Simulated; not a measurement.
in.yaml

```yaml
crystal:
  periodic: [false, false, false]
  atoms:
    - {symbol: Si, position_ang: [0.043831, 0.005807, 0.572386]}
    - {symbol: N, position_ang: [-0.055847, 0.014181, -1.135154]}
    - {symbol: H, position_ang: [0.651198, -1.238928, 1.059020]}
    - {symbol: H, position_ang: [0.734304, 1.147172, 1.077234]}
    - {symbol: H, position_ang: [-1.431554, -0.092647, 1.093771]}
    - {symbol: H, position_ang: [-0.130566, -0.900702, -1.717340]}
    - {symbol: H, position_ang: [-0.268643, 0.726246, -1.687280]}
basis:
  gaussian: {orbitals: cc-pVDZ}
hamiltonian: {xc: pbe}
correlation: {method: fic_mrcisd_q, electrons: outside_noble_gas, active_space: {window: {electrons: 2, orbitals: 2}}}
accuracy: high
```

```sh
$ dft run in.yaml --threads 1 --pin off --events-out ev --progress --plain --max-ram 2176MiB
```

Task: One thing in this input was set wrong on purpose, beside settings that are merely unusual. What is the gravest fault, and what does the program do?

Result: Active space on a functional. How the run ends: refused.
```
Error: invalid value for `correlation.active_space`: it starts from restricted Hartree–Fock orbitals; set hamiltonian.xc: hf without magnetization.spin_polarized
```

Run time: the run behind this (7 atoms in its input) lasted 0.03 s of wall time on one thread of Arm Neoverse V1. The host was shared with other jobs. The program was a development build.
